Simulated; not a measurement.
A search over several starts for the lowest SCF solution of C₅ at the given spin, in a small basis.

```yaml
crystal:
  periodic: [false, false, false]
  atoms:
    - {symbol: C, position_ang: [-0.000634, -0.000202, 0.000612]}
    - {symbol: C, position_ang: [-0.534626, -2.204278, -1.280377]}
    - {symbol: C, position_ang: [0.536311, 2.204116, 1.279942]}
    - {symbol: C, position_ang: [0.265442, 1.099560, 0.636994]}
    - {symbol: C, position_ang: [-0.266492, -1.099206, -0.637170]}
basis:
  gaussian: {orbitals: def2-SVP, initial_orbitals: start.molden}
hamiltonian: {xc: pbe0, dispersion: d4}
output: {orbitals: {seedname: orbitals}}
```

The file start.molden holds the orbitals of an earlier run on this structure, at another level or in another basis.

```sh
$ dft run in.yaml --threads 4 --pin off --events-out ev --progress --plain --max-ram 3916MiB
```

Output, abridged:

```
Functional definition: PBE0
790 factors; their error is unknown
mean field evaluation 1: about -5074.2815 eV, gradient 1.1e2 eV
mean field evaluation 2: about -5114.9823 eV, gradient 6.5e1 eV
mean field evaluation 4: about -5161.0965 eV, gradient 2.9e1 eV
mean field evaluation 8: about -5164.9824 eV, gradient 1.3e-1 eV
mean field evaluation 16: about -5164.8598 eV, gradient 7.0e0 eV
mean field -5164.98907806 eV, -189.8098476632 hartree, gradient 9.8e-6 eV, S^2 0.000000; 1 other end points of the search recorded, 0 dependent functions left out
reference -5164.98909217 eV, -189.8098481819 hartree; 15, 15 occupied and 55, 55 virtual orbitals, 790 factors
Total energy: -5165.07522118 eV, -189.8130133648 hartree
```

Run time 0.6 s (4 threads of Arm Neoverse V2 on a shared host).

The structure comes from a short search, and lower isomers may exist.
